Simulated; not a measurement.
## Nudged elastic band run: CH$_{5}$OSi

Input:

```yaml
crystal:
  periodic: [false, false, false]
  atoms:
    - { symbol: C, position_ang: [-0.867515, 0.522962, -0.80046] }
    - { symbol: Si, position_ang: [0.660954, -0.007844, 0.112389] }
    - { symbol: O, position_ang: [0.307214, -0.734825, 1.594148] }
    - { symbol: H, position_ang: [-0.99627, 0.398388, -1.890037] }
    - { symbol: H, position_ang: [-1.712569, 1.022223, -0.293346] }
    - { symbol: H, position_ang: [1.508694, 1.175272, 0.490829] }
    - { symbol: H, position_ang: [1.456659, -0.91398, -0.796876] }
    - { symbol: H, position_ang: [-0.265068, -1.519196, 1.527453] }
magnetization:
  spin_polarized: true
  initial_magnetization: 1
basis:
  gaussian: { orbitals: def2-SVP }
hamiltonian:
  xc: pbe
neb:
  order_check: false
  images: 5
  f_tol: 0.03
  max_iterations: 60
  initial_path: idpp
  final_atoms:
    - { symbol: C, position_ang: [-0.8898059, 0.59441625, -0.89432953] }
    - { symbol: Si, position_ang: [0.51678054, -0.12078671, 0.06478061] }
    - { symbol: O, position_ang: [-0.14826515, -0.93105833, 1.3838696] }
    - { symbol: H, position_ang: [-0.79391078, 0.90501437, -1.94874834] }
    - { symbol: H, position_ang: [-1.878676, 0.77072868, -0.4374255] }
    - { symbol: H, position_ang: [1.46534826, 0.96341675, 0.53951849] }
    - { symbol: H, position_ang: [1.32824424, -1.03431133, -0.82600322] }
    - { symbol: H, position_ang: [0.49238378, -1.20441969, 2.0624379] }
```

Run as:

```bash
$ dft run input.yaml --threads 1 --pin off --max-ram 2048MiB --backend cpu --events-out ev --progress --plain --runs-dir out
```

Output, in part (warnings, iteration lines, the closing report on the highest movable image, with atoms numbered from 0):

```
NEB end point (image 0): max|allowed force component| = 9.110e-3 eV/Å (the criterion of neb.relax_end_points is 1.000e-2)
NEB end point (image 6): max|allowed force component| = 8.818e-3 eV/Å (the criterion of neb.relax_end_points is 1.000e-2)
NEB iter   1: max|band force component| = 6.405e-1 eV/Å  barrier→ = 0.1370 eV  barrier← = 0.1199 eV  Δτ_max = 0.0706 Å  (192 SCF iters)
NEB iter   2: max|band force component| = 2.977e-1 eV/Å  barrier→ = 0.0867 eV  barrier← = 0.0697 eV  CI = image 3  Δτ_max = 0.0600 Å  (144 SCF iters)
NEB iter   3: max|band force component| = 2.538e-1 eV/Å  barrier→ = 0.0711 eV  barrier← = 0.0540 eV  CI = image 3  Δτ_max = 0.0735 Å  (146 SCF iters)
NEB iter   4: max|band force component| = 3.178e-1 eV/Å  barrier→ = 0.0517 eV  barrier← = 0.0346 eV  CI = image 3  Δτ_max = 0.0368 Å  (146 SCF iters)
NEB iter   5: max|band force component| = 2.804e-1 eV/Å  barrier→ = 0.0475 eV  barrier← = 0.0304 eV  CI = image 3  Δτ_max = 0.0367 Å  (146 SCF iters)
NEB iter   6: max|band force component| = 1.879e-1 eV/Å  barrier→ = 0.0446 eV  barrier← = 0.0275 eV  CI = image 3  Δτ_max = 0.0734 Å  (147 SCF iters)
NEB iter   7: max|band force component| = 9.505e-2 eV/Å  barrier→ = 0.0419 eV  barrier← = 0.0249 eV  CI = image 3  Δτ_max = 0.0734 Å  (143 SCF iters)
NEB iter   8: max|band force component| = 1.116e-1 eV/Å  barrier→ = 0.0405 eV  barrier← = 0.0235 eV  CI = image 3  Δτ_max = 0.0368 Å  (143 SCF iters)
NEB iter   9: max|band force component| = 7.754e-2 eV/Å  barrier→ = 0.0395 eV  barrier← = 0.0225 eV  CI = image 3  Δτ_max = 0.0368 Å  (145 SCF iters)
NEB iter  10: max|band force component| = 6.439e-2 eV/Å  barrier→ = 0.0385 eV  barrier← = 0.0215 eV  CI = image 3  Δτ_max = 0.0735 Å  (145 SCF iters)
NEB iter  11: max|band force component| = 7.151e-2 eV/Å  barrier→ = 0.0368 eV  barrier← = 0.0198 eV  CI = image 3  Δτ_max = 0.0368 Å  (144 SCF iters)
NEB iter  12: max|band force component| = 7.409e-2 eV/Å  barrier→ = 0.0361 eV  barrier← = 0.0190 eV  CI = image 3  Δτ_max = 0.0184 Å  (140 SCF iters)
NEB iter  13: max|band force component| = 5.855e-2 eV/Å  barrier→ = 0.0358 eV  barrier← = 0.0187 eV  CI = image 3  Δτ_max = 0.0184 Å  (143 SCF iters)
NEB iter  14: max|band force component| = 2.223e-2 eV/Å  barrier→ = 0.0354 eV  barrier← = 0.0184 eV  CI = image 3  Δτ_max = 0.0367 Å  (139 SCF iters)
NEB iter  15: max|band force component| = 6.308e-2 eV/Å  barrier→ = 0.0349 eV  barrier← = 0.0179 eV  CI = image 3  Δτ_max = 0.0735 Å  (28 SCF iters)
NEB iter  16: max|band force component| = 3.355e-2 eV/Å  barrier→ = 0.0344 eV  barrier← = 0.0174 eV  CI = image 3  Δτ_max = 0.0734 Å  (143 SCF iters)
NEB iter  17: max|band force component| = 3.552e-2 eV/Å  barrier→ = 0.0341 eV  barrier← = 0.0171 eV  CI = image 3  Δτ_max = 0.0368 Å  (139 SCF iters)
NEB iter  18: max|band force component| = 2.995e-2 eV/Å  barrier→ = 0.0340 eV  barrier← = 0.0169 eV  CI = image 3  Δτ_max = 0.0299 Å  (139 SCF iters)
NEB iter  19: max|band force component| = 6.516e-2 eV/Å  barrier→ = 0.0340 eV  barrier← = 0.0169 eV  CI = image 3  Δτ_max = 0.0368 Å  (29 SCF iters)
NEB iter  20: max|band force component| = 1.741e-2 eV/Å  barrier→ = 0.0339 eV  barrier← = 0.0169 eV  CI = image 3  Δτ_max = 0.0000 Å  (280 SCF iters)
Total energy: -11029.47786935 eV, -405.3258356499 hartree
Atom 0 at    -0.824666     0.662367    -0.856324 Å, force     0.001983     0.003346     0.003509 eV/Å
Atom 1 at     0.569521    -0.092573     0.099961 Å, force    -0.008181    -0.000960    -0.002256 eV/Å
Atom 2 at     0.085567    -0.541954     1.651227 Å, force     0.002147     0.000259     0.000205 eV/Å
Atom 3 at    -0.656086     1.309012    -1.735780 Å, force    -0.003099    -0.000814    -0.000806 eV/Å
Atom 4 at    -1.884817     0.500548    -0.594255 Å, force    -0.001082     0.000172    -0.003183 eV/Å
Atom 5 at     1.682291     0.915476     0.214574 Å, force     0.002819    -0.004833    -0.000009 eV/Å
Atom 6 at     1.112804    -1.309557    -0.624072 Å, force     0.005189     0.002662     0.002212 eV/Å
Atom 7 at     0.007486    -1.500319     1.788770 Å, force     0.000224     0.000167     0.000328 eV/Å
Dipole moment:    -0.098949    -0.228771    -0.119907 e Å
```

The forces met the threshold. The band force fell under the threshold earlier too, but the program's further tests of the path sent the band on. A vibrational analysis at the climbing image gives one clearly imaginary mode, 149i cm⁻¹: a first-order saddle point.

Final band (atoms are numbered from 1 in the order of the input):

| image | path coordinate (Å) | energy (kJ/mol) | dihedral H7–Si2–O3–H8 (°) |
| --- | --- | --- | --- |
| 0 | 0.00 | 0.0 | -64 |
| 1 | 0.50 | 0.8 | -58 |
| 2 | 1.00 | 2.4 | -45 |
| 3 | 1.50 | 3.3 | -14 |
| 4 | 1.95 | 2.0 | 31 |
| 5 | 2.40 | 1.7 | 59 |
| 6 | 2.85 | 1.6 | 71 |

Run time: 6.4 min on 1 thread of Arm Neoverse N1, on a shared host, peak memory 0.13 GiB.
